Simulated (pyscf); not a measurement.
This saddle point was located with ωB97X-D3(BJ)/def2-SVP in PySCF.

```xyz
19

C      1.7701     1.0282     2.0902
N      0.4288     1.1254     1.5623
Si    -0.3637     0.2060     0.3221
N     -1.5667    -1.1468     0.8886
N      0.2068    -0.1528    -1.2668
N     -1.6355     1.4225     0.0233
H      1.8159     0.6040     3.1152
H      2.3930     0.3944     1.4403
H      2.2634     2.0154     2.1314
H     -0.0888     1.9409     1.8680
H     -2.1449    -0.8952     1.6884
H     -2.1547    -1.5247     0.1472
H      0.9991    -0.7649    -1.4139
H      0.0016     0.4648    -2.0414
H     -1.3208     2.3290    -0.3160
H     -2.4281     1.1334    -0.5445
O      0.7357    -1.4322     0.8666
H     -0.4917    -1.7032     1.0681
H      1.2126    -1.3435     1.6987
```

Surface: singlet, charge 0. Lowest wavenumbers (cm⁻¹): 1019i, 64, 125, 144, 193.

Problem. Which two sides does it connect, and which bonds change?

Solution. H₃C–NH–Si(NH₂)(NH₂)–NH₂ (SMILES CN[Si](N)(N)N) + H₂O (SMILES O) ⇌ H₃C–NH–Si(NH₂)(NH₂)–OH (SMILES CN[Si](N)(N)O) + NH₃ (SMILES N), a four-centre exchange read from left to right: N–Si, H–O broken and O–Si, H–N formed. At ωB97M-D3(BJ)/def2-TZVP it lies +61.6 kJ/mol from the left side and +119.4 kJ/mol from the right (each side as separated species at their lowest minima found). On the reactant side the descent ends in a complex of the two intact molecules, with no new bond between them, 40.6 kJ/mol under the separated species and 103.4 kJ/mol under the saddle at ωB97X-D3(BJ)/def2-TZVP. On the product side the descent ends in a complex (not fully relaxed), 25.9 kJ/mol under the separated species and 145.2 kJ/mol under the saddle at ωB97X-D3(BJ)/def2-TZVP. This is the saddle that the search found; another between the same sides may lie lower.
